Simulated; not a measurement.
C3H3ClO can be A, `C#CC(O)Cl`, or B, `CC(Cl)=C=O`.

Program: an electronic-structure code. Geometries: PBE0-D4/def2-TZVP. ΔE: electronic, gas phase. CCSD(T)/CBS is the MP2 limit (def2-TZVPP, def2-QZVPP) plus CCSD(T) − MP2 in def2-TZVPP, frozen cores. DFT in def2-TZVPP. B3LYP here is the variant with VWN-RPA as its local correlation; programs differ in this. Each species was taken in one conformer, which may not be the lowest.

A:

```xyz
8

C    -0.8907   -1.6640   -0.1234
C    -0.2921   -0.6291   -0.2110
C     0.3965    0.6470   -0.2951
O    -0.1108    1.6059    0.5474
Cl    2.1684    0.3530    0.0123
H    -1.4157   -2.5875   -0.0502
H     0.3606    1.0521   -1.3052
H    -0.2164    1.2225    1.4253
```

B:

```xyz
8

C     0.027   -0.023   -0.993
C     0.110   -0.267    0.474
Cl    0.763   -1.765    1.052
C    -0.283    0.586    1.390
O    -0.632    1.346    2.193
H    -0.601   -0.777   -1.476
H    -0.404    0.959   -1.192
H     1.021   -0.059   -1.448
```

Question: Which is lower in electronic energy at CCSD(T)/CBS, and by how much? (Estimate.)

Answer: the program gave: B, by 79.2 kJ/mol.

Question: Give E(B) − E(A) in kJ/mol with PBE0-D4, MP2/def2-TZVPP, BLYP-D4, B2PLYP, HF/def2-TZVPP, B3LYP-D4, r2SCAN-D4. (An estimate is asked.)

Answer: The calculation gave: PBE0-D4 -105.9, MP2/def2-TZVPP -82.9, BLYP-D4 -103.8, B2PLYP -93.3, HF/def2-TZVPP -88.5, B3LYP-D4 -100.3, r2SCAN-D4 -106.5. None reverses the order clearly.

Question: Does the order hold for the free energy at 298.15 K (harmonic terms from PBE0-D4)? (Best estimate.)

Answer: The calculation gave: Yes: G(B) − G(A) = -79.5 kJ/mol, for one conformer each.

Largest T1 diagnostic: 0.014.

From PBE to PBE0 (25 % exact exchange), in def2-TZVPP and without D4, E(B) − E(A) moves by +4.8 kJ/mol. Leaving LDA and LC-ωPBE aside and taking each functional with its dispersion term where it has one, the values, not all of them listed here, spread over 20.4 kJ/mol, from revPBE-D4 to ωB97M-V. LDA lies +5.6 kJ/mol from PBE without D4.

Wall times of runs on species here (8 atoms): revPBE-D4/def2-TZVPP single point (2 runs), 2 to 2.4 s each; LC-wPBE/def2-TZVPP single point (2 runs), 2.5 to 2.9 s each; B3LYP-D4/def2-TZVPP single point (2 runs), 4.2 to 5.5 s each; B97M-V/def2-TZVPP single point (2 runs), 9 to 12 s each; PBE0-D4/def2-TZVP relaxation (2 runs), 27 to 52 s each; PBE0-D4/def2-TZVP vibrational analysis (2 runs), 1.9 to 2.2 min each. They ran on 2 threads of Arm Neoverse V2. The hosts were shared with other jobs. The program was a development build.
